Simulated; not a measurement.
# How the smallest direct gap on the k points sampled of hexagonal BN moves with the method

No measured value is used here.

```csv
level (code),value (eV)
LDA,[?]
BLYP,[?]
PBE,4.63
PBEsol,4.57
RPBE,4.71
r²SCAN,5.28
B3LYP (VWN-RPA form),[?]
HSE06,6.04
PBE0,6.79
r²SCAN0,7.19
Hartree–Fock,[?]
G0W0@PBE,6.55
```

Task: Complete the blanks.

Result: 
- LDA, value (eV): 4.49
- BLYP, value (eV): 4.67
- B3LYP (VWN-RPA form), value (eV): 6.39
- Hartree–Fock, value (eV): 13.75

Computed values are for a static lattice.  The density-functional and Hartree–Fock values share one published cell (c = 6.69 Å). The G0W0 value is at another published cell, slightly smaller in a and c (c = 6.66 Å), so a small part of its difference from the other levels comes from the cell. Cutoffs and k meshes differ between the levels. The program's density-functional and Hartree–Fock values are scalar-relativistic unless marked +SOC, with PAW data made under PBE.
